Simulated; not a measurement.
in.yaml

```yaml
crystal:
  periodic: [false, false, false]
  atoms:
    - {symbol: Al, position_ang: [0.000000, 0.000000, 0.000000]}
    - {symbol: C, position_ang: [0.000000, 0.000000, 1.966767]}
basis:
  gaussian: {orbitals: def2-SVPD}
total_charge: 1
magnetization: {spin_polarized: false, initial_magnetization: 2}
correlation: {method: ccsdt_q, electrons: valence}
```

```sh
$ dft run in.yaml --threads 1 --pin off --events-out ev --progress --plain --max-ram 2393MiB
```

Output:

```
692 factors; integrals over basis functions are off by at most 1.8e-7 eV
mean field evaluation 1: about -7593.7348 eV, gradient 2.5e1 eV
mean field evaluation 2: about -7593.7726 eV, gradient 2.5e1 eV
mean field evaluation 4: about -7596.1085 eV, gradient 1.1e1 eV
mean field evaluation 8: about -7597.4682 eV, gradient 5.1e-1 eV
mean field evaluation 16: about -7597.4727 eV, gradient 5.8e-6 eV
mean field evaluation 32: about -7597.4785 eV, gradient 2.2e-5 eV
mean field evaluation 64: about -7597.4727 eV, gradient 1.7e-2 eV
mean field evaluation 96: about -7597.2699 eV, gradient 4.1e-3 eV
mean field evaluation 128: about -7597.3013 eV, gradient 6.7e-1 eV
mean field evaluation 160: about -7597.4631 eV, gradient 6.2e-1 eV
...
cycle  23  -4.53126473 eV  change    1.6e-6 eV  update   2.2e-6
cycle  24  -4.53126413 eV  change    6.1e-7 eV  update   1.8e-6
cycle  25  -4.53125959 eV  change    4.5e-6 eV  update   1.4e-6
cycle  26  -4.53126043 eV  change   -8.4e-7 eV  update   9.0e-7
cycle  27  -4.53126010 eV  change    3.2e-7 eV  update   7.0e-7
cycle  28  -4.53125993 eV  change    1.7e-7 eV  update   5.3e-7
cycle  29  -4.53125976 eV  change    1.7e-7 eV  update   3.6e-7
cycle  30  -4.53125896 eV  change    8.1e-7 eV  update   2.4e-7
cycle  31  -4.53125833 eV  change    6.3e-7 eV  update   1.5e-7
cycle  32  -4.53125827 eV  change    5.6e-8 eV  update   9.7e-8
perturbative correction -0.01598607 eV, -0.0005874774 hartree
Total energy: -7602.01995456 eV, -279.3690804957 hartree
```

Ran on 1 thread of Arm Neoverse V2, shared host: 17 s wall, 0.19 GiB peak host memory.
